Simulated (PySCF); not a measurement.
# One shape, several levels: C3H6O (acetone)

We compute a comparison of 6 runs (HF/STO-3G, B3LYP/6-31G*, B2PLYP/cc-pVDZ, BHLYP/cc-pVDZ, CAM-B3LYP/cc-pVDZ, SCS-MP2/cc-pVDZ) of C3H6O (acetone). The job is set up through a Python script.

Program for the calculation: PySCF 2.14.0.

1 further run of the same task is left out (set aside as unsound or not needed).

### 1 The system as given

The species is C3H6O (10 atoms), meant as a singlet with charge 0. SMILES: `CC(C)=O`. The C1–C2 distance was set to 1.958 Å, away from the relaxed value.

Bond lengths: C2–C3 1.506 Å, C2–O4 1.206 Å, C1–H5 1.093 Å, C1–H6 1.094 Å, C1–H7 1.088 Å, C3–H8 1.094 Å, C3–H9 1.088 Å, C3–H10 1.093 Å. Angles: C3–C2–O4 121.8°, C2–C3–H8 109.7°, C2–C3–H9 110.1°, C2–C3–H10 110.6°, H8–C3–H9 109.5°, H8–C3–H10 106.8°, H9–C3–H10 110.1°, H5–C1–H6 106.8°, H5–C1–H7 110.1°, H6–C1–H7 109.5°. A long bond or contact: C1–C2 1.958 Å.

### 2 The energy at HF/STO-3G (run 1)

Input file job.py:

```python
from pyscf import gto, scf

mol = gto.M(
    atom='''
C     -1.141923     1.082783    -0.666966
C      0.498000     0.046700    -0.400600
C      0.525100    -0.866200     0.797100
O      1.435000     0.134800    -1.154100
H     -2.015723     0.425583    -0.672766
H     -1.276923     1.779883     0.165534
H     -1.086223     1.638483    -1.601066
H     -0.233900    -1.646100     0.683600
H      1.506700    -1.325600     0.895800
H      0.276100    -0.314000     1.707400
''',
    basis='sto-3g',
    spin=0,
    verbose=4,
    max_memory=1860,
)

mf = scf.RHF(mol)
mf.conv_tol = 1e-10
mf.kernel()
if not mf.converged:
    mf = mf.newton().run(mf.mo_coeff, mf.mo_occ)

energy = mf.e_tot
print('E(%s) = %.9f' % ('HF', energy))
```

Run with:

```console
OMP_NUM_THREADS=1 python job.py
```

Log:

```text
PySCF version 2.14.0

[INPUT] num. atoms = 10
[INPUT] num. electrons = 32
[INPUT] charge = 0
[INPUT] spin (= nelec alpha-beta = 2S) = 0
[INPUT] symmetry False subgroup None
[INPUT] Mole.unit = angstrom
[INPUT] Symbol           X                Y                Z      unit          X                Y                Z       unit  Magmom
[INPUT]  1 C     -1.141923000000   1.082783000000  -0.666966000000 AA   -2.157921725342   2.046163322335  -1.260383074397 Bohr   0.0
[INPUT]  2 C      0.498000000000   0.046700000000  -0.400600000000 AA    0.941083610033   0.088250210017  -0.757024285501 Bohr   0.0
[INPUT]  3 C      0.525100000000  -0.866200000000   0.797100000000 AA    0.992295188009  -1.636880769098   1.506300693891 Bohr   0.0
[INPUT]  4 O      1.435000000000   0.134800000000  -1.154100000000 AA    2.711756988751   0.254735081591  -2.180932920361 Bohr   0.0
[INPUT]  5 H     -2.015723000000   0.425583000000  -0.672766000000 AA   -3.809164412987   0.804235313271  -1.271343485919 Bohr   0.0
[INPUT]  6 H     -1.276923000000   1.779883000000   0.165534000000 AA   -2.413034752158   3.363491403769   0.312813924304 Bohr   0.0
[INPUT]  7 H     -1.086223000000   1.638483000000  -1.601066000000 AA   -2.052663980203   3.096284129756  -3.025576247353 Bohr   0.0
[INPUT]  8 H     -0.233900000000  -1.646100000000   0.683600000000 AA   -0.442006940536  -3.110678173647   1.291816778753 Bohr   0.0
[INPUT]  9 H      1.506700000000  -1.325600000000   0.895800000000 AA    2.847250351882  -2.505020950723   1.692816662385 Bohr   0.0
[INPUT] 10 H      0.276100000000  -0.314000000000   1.707400000000 AA    0.521753382992  -0.593374003113   3.226518385082 Bohr   0.0

nuclear repulsion = 112.315752103512
number of shells = 18
number of NR pGTOs = 78
number of NR cGTOs = 26
basis = sto-3g
ecp = {}

******** <class 'pyscf.scf.hf.RHF'> ********
method = RHF
initial guess = minao
damping factor = 0
level_shift factor = 0
DIIS = <class 'pyscf.scf.diis.CDIIS'>
diis_start_cycle = 1
diis_space = 8
diis_damp = 0
SCF conv_tol = 1e-10
SCF conv_tol_grad = None
SCF max_cycles = 50
direct_scf = True
direct_scf_tol = 1e-13
Set gradient conv threshold to 1e-05
Initial guess from minao.
init E= -189.650982251106
  HOMO = -0.205770187561611  LUMO = 0.123435078710675  gap/eV = 8.95813
cycle= 1 E= -189.314937555268  delta_E= 0.336  |g|= 0.634  |ddm|= 3.66
  HOMO = -0.168502819860599  LUMO = 0.285847524320473  gap/eV = 12.36350
cycle= 2 E= -189.387435392983  delta_E= -0.0725  |g|= 0.548  |ddm|= 1.29
  HOMO = -0.262641688841486  LUMO = 0.287420869426544  gap/eV = 14.96796
cycle= 3 E= -189.463646959031  delta_E= -0.0762  |g|= 0.052  |ddm|= 0.567
  HOMO = -0.283450239897608  LUMO = 0.300656379745457  gap/eV = 15.89435
cycle= 4 E= -189.465895016885  delta_E= -0.00225  |g|= 0.0206  |ddm|= 0.133
  HOMO = -0.285399764153025  LUMO = 0.298102357080646  gap/eV = 15.87790
cycle= 5 E= -189.46625841937  delta_E= -0.000363  |g|= 0.00986  |ddm|= 0.0537
  HOMO = -0.287053165489122  LUMO = 0.299131020727061  gap/eV = 15.95088
cycle= 6 E= -189.466342249646  delta_E= -8.38e-05  |g|= 0.00222  |ddm|= 0.0325
  HOMO = -0.287857989634865  LUMO = 0.299205964236268  gap/eV = 15.97482
cycle= 7 E= -189.46634439348  delta_E= -2.14e-06  |g|= 0.000519  |ddm|= 0.00465
  HOMO = -0.287936279492182  LUMO = 0.299087023704782  gap/eV = 15.97372
cycle= 8 E= -189.466344532173  delta_E= -1.39e-07  |g|= 7.72e-05  |ddm|= 0.00124
  HOMO = -0.287924156331096  LUMO = 0.299106636042867  gap/eV = 15.97392
cycle= 9 E= -189.466344535562  delta_E= -3.39e-09  |g|= 1.39e-05  |ddm|= 0.000204
  HOMO = -0.287922704306058  LUMO = 0.299111425852975  gap/eV = 15.97401
cycle= 10 E= -189.46634453568  delta_E= -1.18e-10  |g|= 2.63e-06  |ddm|= 4.04e-05
  HOMO = -0.287923418174767  LUMO = 0.299110515372014  gap/eV = 15.97401
cycle= 11 E= -189.466344535687  delta_E= -7.16e-12  |g|= 1.43e-06  |ddm|= 7.49e-06
  HOMO = -0.287923496042352  LUMO = 0.299110432567923  gap/eV = 15.97401
Extra cycle  E= -189.46634453569  delta_E= -3.07e-12  |g|= 9.88e-07  |ddm|= 3.55e-06
converged SCF energy = -189.46634453569
E(HF) = -189.466344536
```

Run time: 1.2 s. Hardware: 1 thread of Intel Xeon at 2.70GHz, shared host; peak memory 0.1 GiB.

### 3 The energy at B3LYP/6-31G(d) (spherical functions) (run 2)

Input file run.py:

```python
from pyscf import gto, dft

system = gto.M(
    atom=[
    ('C', (-1.141923, 1.082783, -0.666966)),
    ('C', (0.498000, 0.046700, -0.400600)),
    ('C', (0.525100, -0.866200, 0.797100)),
    ('O', (1.435000, 0.134800, -1.154100)),
    ('H', (-2.015723, 0.425583, -0.672766)),
    ('H', (-1.276923, 1.779883, 0.165534)),
    ('H', (-1.086223, 1.638483, -1.601066)),
    ('H', (-0.233900, -1.646100, 0.683600)),
    ('H', (1.506700, -1.325600, 0.895800)),
    ('H', (0.276100, -0.314000, 1.707400)),
],
    spin=0,
    verbose=3,
    basis='6-31g*',
    max_memory=1860,
)

myscf = dft.RKS(system)
myscf.xc = 'b3lyp'
myscf.grids.level = 5
myscf.conv_tol = 1e-10
myscf.kernel()
if not myscf.converged:
    myscf = myscf.newton().run(myscf.mo_coeff, myscf.mo_occ)

e_tot = myscf.e_tot
print('Final energy', e_tot)
```

Run with:

```console
OMP_NUM_THREADS=1 python run.py
```

Log:

```text
converged SCF energy = -193.108639441109
Final energy -193.10863944110906
```

Wall time 22 s (1 thread of Intel Xeon at 2.70GHz, shared host); peak memory 0.35 GiB.

Runs 3 to 4 aren't shown in full; the table further down has their settings and results.

### 4 A single-point energy at CAM-B3LYP/cc-pVDZ (run 5)

Input file calc.py:

```python
from pyscf import gto, dft

mol = gto.Mole()
mol.atom = '''
C   -1.141923   1.082783  -0.666966
C    0.498000   0.046700  -0.400600
C    0.525100  -0.866200   0.797100
O    1.435000   0.134800  -1.154100
H   -2.015723   0.425583  -0.672766
H   -1.276923   1.779883   0.165534
H   -1.086223   1.638483  -1.601066
H   -0.233900  -1.646100   0.683600
H    1.506700  -1.325600   0.895800
H    0.276100  -0.314000   1.707400
'''
mol.basis = 'cc-pvdz'
mol.charge = 0
mol.verbose = 3
mol.max_memory = 1860
mol.build()

calc0 = dft.RKS(mol, xc='cam-b3lyp')
calc0.grids.level = 5
calc0.conv_tol = 1e-10
calc0.kernel()
if not calc0.converged:
    calc0 = calc0.newton().run(calc0.mo_coeff, calc0.mo_occ)

e_tot = calc0.e_tot
print(f'total energy: {e_tot:.8f} hartree')
```

Run with:

```console
OMP_NUM_THREADS=1 python calc.py
```

Log:

```text
converged SCF energy = -193.014226911
total energy: -193.01422691 hartree
```

Run time: 46 s. Hardware: 1 thread of Intel Xeon at 2.70GHz, shared host; peak memory 0.43 GiB.

### 5 A single-point energy at SCS-MP2/cc-pVDZ (run 6)

Input file input.py:

```python
from pyscf import gto, scf, mp

system = gto.M(
    atom='''
C       -1.141923       1.082783      -0.666966
C        0.498000       0.046700      -0.400600
C        0.525100      -0.866200       0.797100
O        1.435000       0.134800      -1.154100
H       -2.015723       0.425583      -0.672766
H       -1.276923       1.779883       0.165534
H       -1.086223       1.638483      -1.601066
H       -0.233900      -1.646100       0.683600
H        1.506700      -1.325600       0.895800
H        0.276100      -0.314000       1.707400
''',
    spin=0,
    max_memory=1860,
    basis='cc-pvdz',
    verbose=4,
)

calc0 = scf.RHF(system)
calc0.conv_tol = 1e-10
calc0.kernel()
if not calc0.converged:
    calc0 = calc0.newton().run(calc0.mo_coeff, calc0.mo_occ)

pt = mp.MP2(calc0, frozen=4).run()
energy = calc0.e_tot + 1.2 * pt.e_corr_os + pt.e_corr_ss / 3
print('E(%s) = %.9f' % ('SCS-MP2', energy))
```

Run with:

```console
OMP_NUM_THREADS=1 python input.py
```

Log:

```text
PySCF version 2.14.0

[... 68 lines left out ...]
converged SCF energy = -191.921321307463
[... 1 line left out ...]
******** <class 'pyscf.mp.mp2.RMP2'> ********
nocc = 12, nmo = 82
frozen orbitals 4
E(RMP2) = -192.529853982971  E_corr = -0.608532675508012
E(SCS-RMP2) = -192.524394475289  E_corr = -0.60307316782606
E_corr(same-spin) = -0.14673004936564
E_corr(oppo-spin) = -0.461802626142372
E(SCS-MP2) = -192.524394475
```

It took 2.8 s on 1 thread of Intel Xeon at 2.70GHz, shared host; peak memory 0.2 GiB.

### 6 Overview of the runs

```tsv
run	level	integration grid	frozen core orbitals	energy (Eh)	dipole moment (D) of the reference	HOMO energy (eV)	LUMO energy (eV)	wall time
1	HF/STO-3G	–	–	-189.466345	1.84	-7.83	8.14	1.2 s
2	B3LYP/6-31G* (spherical functions)	5	–	-193.108639	2.52	-6.54	-0.40	22 s
3	B2PLYP/cc-pVDZ	5	4	-192.914387	2.65	-8.09	1.50	24 s
4	BHLYP/cc-pVDZ	5	–	-192.995857	2.65	-8.15	1.12	29 s
5	CAM-B3LYP/cc-pVDZ	5	–	-193.014227	2.48	-8.19	1.07	46 s
6	SCS-MP2/cc-pVDZ	–	4	-192.524394	2.98	-10.14	4.33	2.8 s
```

### 7 Outcome

| quantity | value |
| --- | --- |
| run 6: total energy | -192.52439 Eh |
| run 6: dipole moment (Hartree–Fock density) | 2.98 D |
| run 6: HOMO energy (Hartree–Fock orbitals) | -10.14 eV |
| run 6: LUMO energy (Hartree–Fock orbitals) | 4.33 eV |
| run 6: HOMO–LUMO gap (Hartree–Fock orbitals) | 14.47 eV |
| run 6: correlation energy (4 core orbitals frozen) | -603.1 mEh |

In words: Over runs 1, 2, 3, 4, 5 the dipole moment (its size) runs from 1.84 D (HF/STO-3G) to 2.65 D (B2PLYP/cc-pVDZ). The two ends differ in method and basis. A double hybrid's value is that of its SCF part. Over runs 1, 2, 3, 4, 5 the HOMO–LUMO gap runs from 6.14 eV (B3LYP/6-31G*) to 15.97 eV (HF/STO-3G). Totals of different functionals can't be ranked against each other. In run 1 the basis is minimal, so the values are rough. All runs together took 2.1 min, the longest 46 s.
